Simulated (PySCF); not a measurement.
Several compounds and their computed core spectra got separated.

The calculation used delta-SCF UKS SCAN, pcX-2 on the ionised atom, pcseg-1 elsewhere, spin-free X2C in PySCF. Geometries: PBE0-D3(BJ)/def2-SVP; isolated species, one conformer each.

Line lists (1s up to Mg, 2p3/2 beyond; areas count atoms within a level, one atom standing for each set equivalent by bonding):
1. C 1s: 291.78 (area 1), 291.91 (area 1), 292.34 (area 1) eV; N 1s: 404.94 eV; O 1s: 538.27 eV
2. C 1s: 293.43 eV; F 1s: 693.69 eV
3. C 1s: 290.32 (area 1), 290.76 (area 1), 292.15 (area 1) eV; F 1s: 692.18 eV; Si 2p3/2: 106.64 eV

Structures:
A. `C[C@@H]1[SiH2][C@@H]1F`
B. `C(/CO)=N\C`
C. `F/C=C\F`

Problem. Which list belongs to which compound?

Solution. 
- 1 = B: no other candidate has this set of levels. C 1s: 291.78 N-methyl carbon, 291.91 imine carbon, 292.34 carbinol carbon (C–OH); N 1s: 404.94 imine nitrogen; O 1s: 538.27 alcohol oxygen.
- 2 = C: no other candidate has this set of levels. C 1s: 293.43 vinylic C–F carbon (×2); F 1s: 693.69 vinyl fluorine (×2).
- 3 = A: no other candidate has this set of levels. C 1s: 290.32 sp3 carbon bound to silicon, 290.76 methyl carbon, 292.15 sp3 C–F carbon; F 1s: 692.18 alkyl fluorine; Si 2p3/2: 106.64 SiH2 silicon.

For 2p shells one spin-free hole was relaxed; a mean-field spin–orbit operator and the ground-state splitting of the three 2p orbitals were then diagonalised within the shell. The shell's mean is (2 × 2p3/2 + 2p1/2)/3, and the degeneracies 2j + 1 give areas of 2:1.

Time and hardware: 3 timed runs behind this (inputs of 6 to 12 atoms) took 3.8 to 48 s of wall time each, on one thread (processor not recorded).
